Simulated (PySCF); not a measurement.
How good is the calculation?

Mapped SMILES: `[CH3:1][CH2:2][NH:3][C:4]([CH3:5])=[O:6]` (H(Xn): hydrogen on atom n).

Measured values that the calculation should reproduce: δ 13C C2 34.4; C1 14.6; δ 1H H(C2) 3.26; H(C1) 1.14 ppm (measured; solution, not stated per compound (mostly CDCl3 or CCl4); Pretsch, Buehlmann, Badertscher, Structure Determination of Organic Compounds, 4th ed. (2009)).

A single conformation, averaged over atoms made equivalent by symmetry, fast rotation or ring inversion, non-relativistic, in vacuum. GFN2-xTB structure; shieldings: GIAO PBE0/pcSseg-1; PySCF 2.14.

Task: Set the calculated values beside the experiment.

Result: 
Reference values: measured (solution, not stated per compound (mostly CDCl3 or CCl4); Pretsch, Buehlmann, Badertscher, Structure Determination of Organic Compounds, 4th ed. (2009)).
```tsv
atoms	quantity	reference	computed	computed, scaled
C2	δ 13C	34.4	35.6	32.6
C1	δ 13C	14.6	19.1	16.5
H(C2)	δ 1H	3.26	3.56	3.47
H(C1)	δ 1H	1.14	1.04	1.09
```

Computed shifts are σ(ref) − σ with the named reference compound (TMS for H and C) calculated as an isolated molecule at the same level. The measured values may be among those fitted. Expected solution values come from regression of measured δ (H and C: mostly CDCl3, vs TMS) on computed σ: 13C: δ = 180.61 − 0.978σ (rms 2.1 ppm, 210 shifts, 2.3 ppm with the 2 outliers that the fit left out); 1H: δ = 30.01 − 0.943σ (rms 0.16 ppm, 131 shifts, 0.17 ppm with the 2 outliers that the fit left out). A few per cent of atoms miss by over 2 rms, more outside the fitted compound classes. Hydrogens on heteroatoms aren't scaled, only referred to computed TMS.

Task: How far are the unscaled 13C shifts from the references?

Result: Mean signed difference +2.85 ppm, mean absolute 2.85 ppm over 2 comparisons; the largest is +4.5 ppm at C1 (methyl carbon).

Task: How far are the unscaled 1H shifts from the references?

Result: Mean signed difference +0.10 ppm, mean absolute 0.20 ppm over 2 comparisons; the largest is +0.30 ppm at H(C2) (hydrogen on an sp3 CH2 bonded to N).

The protons averaged at δ 3.56 differ by 1.8 ppm in this conformer, so that average is uncertain.

Time and hardware: the PBE0/pcSseg-1 NMR shielding run behind this (15 atoms in its input) took 16 s on one thread (processor not recorded).
